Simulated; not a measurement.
## HNaS, SMILES [Na][SH]: a relaxed scan of one distance

Computed with the Python package of the program (0.2.0).

Script `hnas.py`:
```python
"""One bond of HNaS held at set lengths while the rest relaxes."""

import logging
import sys
import warnings

import dft as az
import numpy as np

logging.basicConfig(stream=sys.stdout, format="%(levelname)s:%(name)s:%(message)s")
logger = logging.getLogger("dft_job")
logger.setLevel(logging.INFO)

GEOMETRY = """
Na    1.56260   -0.21270    0.82360
S    -0.55890    0.71580   -0.22530
H    -1.01460   -0.56790   -0.61150
"""


def main() -> None:
    warnings.simplefilter("ignore", az.DeckWarning)

    hnas = az.Crystal.molecule()
    for line in GEOMETRY.strip().splitlines():
        symbol, *xyz = line.split()
        hnas = hnas.atom(symbol, [float(v) for v in xyz])

    base = (
        hnas.calculation()
        .basis(gaussian="def2-SVP")
        .functional("b3lyp")
    )
    symbols = [site.symbol for site in hnas.cartesian_sites]
    pairs = [(0, 1), (1, 2)]
    print("held (A)   E (eV)        ", "  ".join(f"{symbols[i]}{i}-{symbols[j]}{j}" for i, j in pairs))
    for length in [2.34, 2.54, 2.75, 3.05, 3.43]:
        report = base.relax(constraints=[az.DistanceConstraint((0, 1), at=length)], force_tolerance=0.02, max_steps=60).run(threads=1).report
        xyz = np.array(report["positions_ang"])
        print(f"{length:6.2f} {report['free_energy_ev']:14.5f}  ", "  ".join(f"{np.linalg.norm(xyz[i] - xyz[j]):.3f}" for i, j in pairs))


if __name__ == "__main__":
    main()
```

```console
$ python hnas.py
held (A)   E (eV)         Na0-S1  S1-H2
  2.34   -15264.51335   2.340  1.356
  2.54   -15264.56780   2.540  1.357
  2.75   -15264.42471   2.750  1.357
  3.05   -15264.07476   3.050  1.357
  3.43   -15263.58288   3.430  1.357
```

Reading the output:
- Total energies depend on the basis set; only differences at equal settings carry meaning.
- The energies are electronic: no zero-point or thermal terms, and the basis set is short of its limit.
- b3lyp holds the VWN-RPA fit, as in Gaussian; the form of ORCA and Turbomole is b3lyp5.
- The script silences the warnings on its input, which a real study should read.
- It ran for 22 s on 1 thread of Arm Neoverse V1, on a shared host, peak memory 0.18 GiB.
